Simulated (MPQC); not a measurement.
# HF/STO-3G run of C4H6O (trans-Crotonaldehyde)

Aim: the energy change on altering one bond length of C4H6O (trans-Crotonaldehyde) at HF/STO-3G, from 2 runs. 

The results are computed with MPQC 2.3.1.

3 further runs of the same task are left out: 1 that didn't finish, 2 set aside as unsound or not needed.

## 1. The system as given

The species is C4H6O (11 atoms), meant as a singlet with charge 0. SMILES: `C/C=C/C=O`. Geometry: relaxed at PBE0-D4/def2-TZVP. This is one conformer, not always the lowest.

Bond lengths: C1–C2 1.483 Å, C2–C3 1.334 Å, C3–C4 1.461 Å, C4–O5 1.206 Å, C1–H6 1.090 Å, C1–H7 1.095 Å, C1–H8 1.095 Å, C2–H9 1.090 Å, C3–H10 1.086 Å, C4–H11 1.113 Å. Some angles: C1–C2–C3 125.9°, C2–C3–C4 120.6°, C3–C4–O5 124.8°, C1–C2–H9 116.5°, C3–C2–H9 117.6°, C2–C1–H6 111.9°, C2–C1–H7 110.5°, C2–C1–H8 110.6°, C2–C3–H10 122.2°, C4–C3–H10 117.2°.

## 2. The energy at HF/STO-3G

input.in reads:

```
molecule<Molecule>: (
  symmetry = c1
  unit = bohr
  { atoms geometry } = {
    C  [ -0.81749552 0.75691090 3.12543693 ]
    C  [ -0.29504294 -0.53862864 0.69683651 ]
    C  [ 0.51597082 0.56319508 -1.41977013 ]
    C  [ 0.96177611 -0.92987753 -3.69811844 ]
    O  [ 1.69251431 -0.08384715 -5.68329463 ]
    H  [ -0.45914676 2.78273510 3.00882194 ]
    H  [ -2.78419019 0.46404115 3.69624761 ]
    H  [ 0.35035522 -0.03624495 4.63753909 ]
    H  [ -0.60660209 -2.57473295 0.65386414 ]
    H  [ 0.87271332 2.58134699 -1.53617726 ]
    H  [ 0.56914771 -2.98493580 -3.48134795 ]
  }
)
basis<GaussianBasisSet>: (
  name = "STO-3G"
  molecule = $:molecule
  basisdir = "."
  puream = yes
)
mpqc: (
  checkpoint = no
  savestate = no
  restart = no
  do_energy = yes
  do_gradient = no
  optimize = no
  mole<CLHF>: (
    molecule = $:molecule
    basis = $:basis
    total_charge = 0
    memory = 1000000000
    print_evals = yes
    print_npa = yes
    maxiter = 120
    value_accuracy = 1e-08
    guess_wavefunction<CLHF>: (
      molecule = $:molecule
      total_charge = 0
      memory = 1000000000
      value_accuracy = 1e-3
      basis<GaussianBasisSet>: (
        name = "MINI (Huzinaga)"
        molecule = $:molecule
      )
    )
  )
)
```

The basis set STO-3G is read from a file made from the Basis Set Exchange's data (not shown).

Command:

```console
$ mpqc input.in > input.out
```

Output, cut to the lines that bear on the results:

```text
MPQC: Massively Parallel Quantum Chemistry
[...]
      CLSCF::init: total charge = 0
[...]
      nbasis = 31
[...]
      iter     1 energy = -227.5298047375 delta = 3.07950e-01
[...]
  LUMO is    20   A =   0.227181
  total scf energy = -226.8867228714
Value of the MolecularEnergy: -226.8867228714
[...]
      symmetry = c1
[...]
```

It took 1.9 s on 1 thread of Arm Neoverse N1, shared host; peak memory 0.43 GiB.

## 3. The distorted shape, same level

mol.in reads:

```
% emacs should use -*- KeyVal -*- mode
molecule<Molecule>: (
    symmetry = c1
    unit = bohr
    { atoms geometry } = {
        C  [ -0.56825576     2.38574144     3.15981294 ]
        C  [ -0.04580318     1.09020190     0.73121252 ]
        C  [ 0.76521058     2.19202561    -1.38539413 ]
        C  [ 1.21101587     0.69895300    -3.66374243 ]
        O  [ 1.94175406     1.54498339    -5.64891862 ]
        H  [ -0.20990700     4.41156564     3.04319794 ]
        H  [ -2.53495043     2.09287168     3.73062362 ]
        H  [ 0.59959498     1.59258559     4.67191510 ]
        H  [ -0.60660209    -2.57473295     0.65386414 ]
        H  [ 1.12195308     4.21017752    -1.50180126 ]
        H  [ 0.81838747    -1.35610526    -3.44697195 ]
    }
)
basis<GaussianBasisSet>: (
    name = "STO-3G"
    molecule = $:molecule
    basisdir = "."
    puream = yes
)
mpqc: (
    checkpoint = no
    savestate = no
    restart = no
    do_energy = yes
    do_gradient = no
    optimize = no
    mole<CLHF>: (
        molecule = $:molecule
        basis = $:basis
        total_charge = 0
        memory = 1000000000
        print_evals = yes
        print_npa = yes
        maxiter = 120
        value_accuracy = 1e-08
        guess_wavefunction<CLHF>: (
            molecule = $:molecule
            total_charge = 0
            memory = 1000000000
            value_accuracy = 1e-3
            basis<GaussianBasisSet>: (
                name = "STO-3G"
                molecule = $:molecule
            )
        )
    )
)
```

The basis set STO-3G is read from a file made from the Basis Set Exchange's data (not shown).

Command:

```console
$ mpqc -o mol.out mol.in
```

Output, cut to the lines that bear on the results:

```text
MPQC: Massively Parallel Quantum Chemistry
[...]
      CLSCF::init: total charge = 0
[...]
      nbasis = 31
[...]
      iter     1 energy = -225.8371560879 delta = 3.10291e-01
[...]
  LUMO is    20   A =   0.184672
  total scf energy = -226.6689331488
Value of the MolecularEnergy: -226.6689331488
[...]
      symmetry = c1
[...]
```

Run time: 1.3 s. Hardware: 1 thread of Arm Neoverse N1, shared host; peak memory 0.43 GiB.

## 4. What came out

Level: HF/STO-3G.

| quantity | value |
| --- | --- |
| first shape: total energy | -226.88672 Eh |
| first shape: HOMO energy | -8.29 eV |
| first shape: LUMO energy | 6.18 eV |
| first shape: HOMO–LUMO gap | 14.47 eV |
| distorted shape: total energy | -226.66893 Eh |
| distorted shape: HOMO energy | -8.26 eV |
| distorted shape: LUMO energy | 5.03 eV |
| distorted shape: HOMO–LUMO gap | 13.29 eV |
| energy change with the C2–H9 bond stretched from 1.090 to 1.962 Å | 5.926 eV |

In words: With the C2–H9 bond stretched from 1.090 to 1.962 Å the energy rises by 5.93 eV (137 kcal/mol). The first shape isn't relaxed at this level, so the change isn't measured from a minimum. A restricted reference can't describe the breaking bond well at this length. The minimal basis adds a large error of its own.
